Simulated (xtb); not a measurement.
**CH6NSi (SMILES NC[SiH2]): GFN1-xTB**

What is the vertical ionisation energy of CH6NSi at GFN1-xTB? 

The results are computed with xtb 6.7.1.

11 further runs of the same task are left out: 11 set aside as unsound or not needed.

## (1) The system as given

CH6NSi has 9 atoms, charge 0, and is taken as a doublet. As SMILES, `NC[SiH2]`. Geometry: relaxed at GFN2-xTB. This is one conformer, not always the lowest.

Bond lengths: N1–C2 1.457 Å, C2–Si3 1.903 Å, N1–H4 1.014 Å, N1–H5 1.015 Å, C2–H6 1.092 Å, C2–H7 1.105 Å, Si3–H8 1.460 Å, Si3–H9 1.458 Å. Some angles: N1–C2–Si3 109.7°, N1–C2–H6 107.6°, N1–C2–H7 112.8°, Si3–C2–H6 110.2°, Si3–C2–H7 110.1°, C2–N1–H4 110.2°, C2–N1–H5 110.9°, C2–Si3–H8 111.9°, C2–Si3–H9 112.0°, H6–C2–H7 106.4°.

## (2) Energy and gradient at GFN1-xTB

Input file .CHRG:

```
0
```

Input file .UHF:

```
1
```

Input file in.coord:

```
$coord angs
    -0.9223100     0.6051500    -0.8737600  N
     0.2858400     0.4895600    -0.0679000  C
     0.0398200    -0.8387300     1.2723900  Si
    -1.1011200    -0.2647300    -1.3638600  H
    -0.8235700     1.3346600    -1.5729100  H
     0.4687600     1.4624000     0.3942300  H
     1.1820500     0.2583500    -0.6717400  H
    -0.3035700    -2.1359200     0.6975400  H
     1.1741000    -0.9107400     2.1860000  H
$end
```

Launch:

```
xtb --json --grad --gfn 1 -- in.coord > in.out 2> xtb.err
```

The log of the run:

```text
* xtb version 6.7.1
[...]
          :  # basis functions                  30          :
[...]
          :  # electrons                        19          :
[...]
          :  Hamiltonian                  GFN1-xTB          :
[...]
          :  net charge                          0          :
          :  unpaired electrons                  1          :
[...]
   *** convergence criteria satisfied after 9 iterations ***
[...]
         ::                     SUMMARY                     ::
         :::::::::::::::::::::::::::::::::::::::::::::::::::::
         :: total energy             -10.301856722521 Eh    ::
         :: gradient norm              0.035673875310 Eh/a0 ::
         :: HOMO-LUMO gap              3.245174440049 eV    ::
         ::.................................................::
         :: SCC energy               -10.405441252888 Eh    ::
         :: -> electrostatic           0.019154687536 Eh    ::
         :: repulsion energy           0.106011988459 Eh    ::
         :: dispersion energy         -0.002427458091 Eh    ::
         :: halogen bond corr.         0.000000000000 Eh    ::
         :: add. restraining           0.000000000000 Eh    ::
         :: total charge               0.000000000000 e     ::
         :::::::::::::::::::::::::::::::::::::::::::::::::::::
[...]
        10        1.0000           -0.3132766              -8.5247 (HOMO)
        11                         -0.1940186              -5.2795 (LUMO)
[...]
     #   Z sym  total        # sym  WBO       # sym  WBO       # sym  WBO
 ---------------------------------------------------------------------------
     1   7 N    2.985 --     2 C    0.969     4 H    0.953     5 H    0.950
     2   6 C    3.938 --     3 Si   1.045     1 N    0.969     6 H    0.934
                             7 H    0.926
     3  14 Si   3.172 --     2 C    1.045     8 H    0.950     9 H    0.949
     4   1 H    0.971 --     1 N    0.953
     5   1 H    0.974 --     1 N    0.950
     6   1 H    1.013 --     2 C    0.934
     7   1 H    1.002 --     2 C    0.926
     8   1 H    1.006 --     3 Si   0.950
     9   1 H    1.006 --     3 Si   0.949
 ---------------------------------------------------------------------------
[...]
          | TOTAL ENERGY              -10.301856722521 Eh   |
          | GRADIENT NORM               0.035673875310 Eh/α |
          | HOMO-LUMO GAP               3.245174440049 eV   |
           -------------------------------------------------
[...]
```

Standard error:

```text
normal termination of xtb
```

It took 0.042 s on 1 thread of Intel Xeon Platinum 8259CL at 2.50GHz (Skylake/Cascade Lake), shared host.

## (3) The singlet cation, same level

Input file mol.xyz:

```xyz
9

N     -0.922310     0.605150    -0.873760
C      0.285840     0.489560    -0.067900
Si     0.039820    -0.838730     1.272390
H     -1.101120    -0.264730    -1.363860
H     -0.823570     1.334660    -1.572910
H      0.468760     1.462400     0.394230
H      1.182050     0.258350    -0.671740
H     -0.303570    -2.135920     0.697540
H      1.174100    -0.910740     2.186000
```

Launch:

```
xtb mol.xyz --gfn 1 --grad --chrg 1 | tee mol.out
```

The log of the run:

```text
* xtb version 6.7.1
[...]
          :  # basis functions                  30          :
[...]
          :  # electrons                        18          :
[...]
          :  Hamiltonian                  GFN1-xTB          :
[...]
          :  net charge                          1          :
          :  unpaired electrons                  0          :
[...]
   *** convergence criteria satisfied after 11 iterations ***
[...]
         ::                     SUMMARY                     ::
         :::::::::::::::::::::::::::::::::::::::::::::::::::::
         :: total energy              -9.878624098809 Eh    ::
         :: gradient norm              0.036307930577 Eh/a0 ::
         :: HOMO-LUMO gap              1.457028939069 eV    ::
         ::.................................................::
         :: SCC energy                -9.982208629176 Eh    ::
         :: -> electrostatic           0.114717697243 Eh    ::
         :: repulsion energy           0.106011988459 Eh    ::
         :: dispersion energy         -0.002427458091 Eh    ::
         :: halogen bond corr.         0.000000000000 Eh    ::
         :: add. restraining           0.000000000000 Eh    ::
         :: total charge               1.000000000000 e     ::
         :::::::::::::::::::::::::::::::::::::::::::::::::::::
[...]
         9        2.0000           -0.5926159             -16.1259 (HOMO)
        10                         -0.5390710             -14.6689 (LUMO)
[...]
     #   Z sym  total        # sym  WBO       # sym  WBO       # sym  WBO
 ---------------------------------------------------------------------------
     1   7 N    3.023 --     2 C    0.971     4 H    0.936     5 H    0.919
                             3 Si   0.176
     2   6 C    3.980 --     3 Si   1.107     1 N    0.971     6 H    0.899
                             7 H    0.884
     3  14 Si   3.243 --     2 C    1.107     8 H    0.885     9 H    0.883
                             1 N    0.176
     4   1 H    0.954 --     1 N    0.936
     5   1 H    0.945 --     1 N    0.919
     6   1 H    0.993 --     2 C    0.899
     7   1 H    0.990 --     2 C    0.884
     8   1 H    0.993 --     3 Si   0.885
     9   1 H    0.994 --     3 Si   0.883
 ---------------------------------------------------------------------------
[...]
          | TOTAL ENERGY               -9.878624098809 Eh   |
          | GRADIENT NORM               0.036307930577 Eh/α |
          | HOMO-LUMO GAP               1.457028939069 eV   |
           -------------------------------------------------
[...]
```

Standard error:

```text
normal termination of xtb
```

Wall time 0.042 s (1 thread of Intel Xeon Platinum 8259CL at 2.50GHz (Skylake/Cascade Lake), shared host).

## (4) Summary of results

Level: GFN1-xTB.

```
                                          quantity         value
                      doublet CH6NSi: total energy  -10.30186 Eh
                     doublet CH6NSi: dipole moment        2.73 D
       doublet CH6NSi: HOMO energy (partly filled)      -8.52 eV
                       doublet CH6NSi: LUMO energy      -5.28 eV
                 doublet CH6NSi: dispersion energy  -6.37 kJ/mol
          doublet CH6NSi: largest force on an atom    1.314 eV/Å
                      singlet cation: total energy   -9.87862 Eh
                       singlet cation: HOMO energy     -16.13 eV
                       singlet cation: LUMO energy     -14.67 eV
                     singlet cation: HOMO–LUMO gap       1.46 eV
                 singlet cation: dispersion energy  -6.37 kJ/mol
          singlet cation: largest force on an atom    1.471 eV/Å
vertical ionisation energy (to the singlet cation)     11.517 eV
```

In words: Removing an electron at fixed nuclei costs 11.52 eV (266 kcal/mol). The largest force (doublet CH6NSi) is 1.31 eV/Å: the shape isn't a stationary point for this species at this level. Only the singlet of the ionised species was computed; a triplet could lie lower. xTB total energies overstate such differences by several eV unless an empirical shift is taken off; none is applied here. Mulliken charges (doublet CH6NSi) run from -0.47 on N1 to +0.19 on H5. Mulliken charges (singlet cation) run from -0.44 on N1 to +0.63 on Si3.
